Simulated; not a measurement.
Pulling on the Na1–Cl2 bond in NaCl (multiplicity 1 held). Energies count from the point at 2.363 Å.


Restricted levels (R-, RO-) in cc, def2 and unpolarised 6-31G sets keep to the state of the molecule at rest. U- levels take the lowest unrestricted solution at each point, which mixes spins at long bonds. Curves can end on different states.

Correlated levels freeze the cores.

The values were computed with an electronic-structure code (Gaussian basis) for Hartree–Fock, density functionals and correlated methods. Values without a source in brackets are computed.

Energies in eV.

```
R (Å)  R-PBE/def2-TZVPPD  R-MP2/def2-TZVPPD  U-MP2/def2-TZVPPD  R-SCS-MP2/def2-TZVPPD  R-CCSD/def2-TZVPPD  R-CCSDT/def2-TZVPPD
-----  -----------------  -----------------  -----------------  ---------------------  ------------------  -------------------
1.890               1.50               1.70               1.70                   1.69                1.68                 1.69
2.127               0.27               0.33               0.33                   0.33                0.33                 0.33
2.363               0.00               0.00               0.00                   0.00                0.00                 0.00
2.599               0.12               0.09               0.09                   0.10                0.10                 0.10
2.836               0.39               0.35               0.35                   0.35                0.36                 0.35
3.190               0.86               0.82               0.82                   0.82                0.84                 0.82
3.544               1.30               1.28               1.28                   1.28                1.30                 1.28
4.135               1.89               1.93               1.93                   1.93                1.95                 1.93
4.726               2.30               2.43               2.43                   2.43                2.44                 2.43
5.435               2.62               2.87               2.87                   2.88                2.89                 2.88
6.380               2.86               3.30               4.22                   3.30                3.31                 3.30
7.561               3.03               3.66               4.22                   3.67                3.68                 3.67
9.452               3.16               4.05               4.23                   4.06                4.07                 4.06
```

Doubts at one or more of the structures used: a restricted determinant that unrestricted orbitals would lower (R-PBE/def2-TZVPPD, R-MP2/def2-TZVPPD, R-SCS-MP2/def2-TZVPPD, R-CCSD/def2-TZVPPD, R-CCSDT/def2-TZVPPD); a spin-contaminated determinant (U-MP2/def2-TZVPPD).

The program is a code for electronic structure.
